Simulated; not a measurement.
in.yaml

```yaml
crystal:
  periodic: [false, false, false]
  atoms:
    - {symbol: Al, position_ang: [0.000000, 0.000000, 3.387593]}
    - {symbol: O, position_ang: [0.000000, 0.000000, -0.570854]}
    - {symbol: H, position_ang: [0.000000, 0.000000, -2.816739]}
basis:
  gaussian: {orbitals: 6-31G}
magnetization: {spin_polarized: false}
correlation: {method: ccsdtq, electrons: outside_noble_gas}
```

```sh
$ dft run in.yaml --threads 1 --pin off --events-out ev --progress --plain --max-ram 2393MiB
```

Output:

```
415 factors; integrals over basis functions are off by at most 4.7e-8 eV
mean field evaluation 1: about -8608.7239 eV, gradient 6.4e1 eV
mean field evaluation 2: about -8608.7240 eV, gradient 6.4e1 eV
mean field evaluation 4: about -8609.7213 eV, gradient 6.8e1 eV
mean field evaluation 8: about -8624.0800 eV, gradient 1.7e0 eV
mean field evaluation 16: about -8608.7239 eV, gradient 6.4e1 eV
mean field evaluation 32: about -8623.7779 eV, gradient 3.1e0 eV
mean field evaluation 64: about -8620.4610 eV, gradient 4.8e-2 eV
mean field evaluation 96: about -8624.1427 eV, gradient 1.2e-3 eV
mean field evaluation 128: about -8614.4252 eV, gradient 1.2e-2 eV
mean field evaluation 160: about -8614.4036 eV, gradient 2.5e-1 eV
...
cycle 290  -6.26358327 eV  change   -4.3e-5 eV  update   4.9e-5
cycle 291  -6.26362376 eV  change   -4.0e-5 eV  update   3.0e-4
cycle 292  -6.26363096 eV  change   -7.2e-6 eV  update   6.0e-5
cycle 293  -6.26367120 eV  change   -4.0e-5 eV  update   3.2e-4
cycle 294  -6.26370289 eV  change   -3.2e-5 eV  update   3.4e-5
cycle 295  -6.26370187 eV  change    1.0e-6 eV  update   6.1e-5
cycle 296  -6.26374788 eV  change   -4.6e-5 eV  update   5.6e-5
cycle 297  -6.26377570 eV  change   -2.8e-5 eV  update   1.6e-4
cycle 298  -6.26377380 eV  change    1.9e-6 eV  update   1.5e-4
cycle 299  -6.26376539 eV  change    8.4e-6 eV  update   7.1e-5
Error: not converged in 300 cycles: update norm 4.954e-5, energy change 6.965e-6 eV, smallest ratio of the change in the update to the step in singles and doubles: 3.5e-3
```

The run gave no result to rely on (not converged).

Ran on 1 thread of AMD EPYC 7R43, shared host: 2.6 min wall, 0.23 GiB peak host memory.
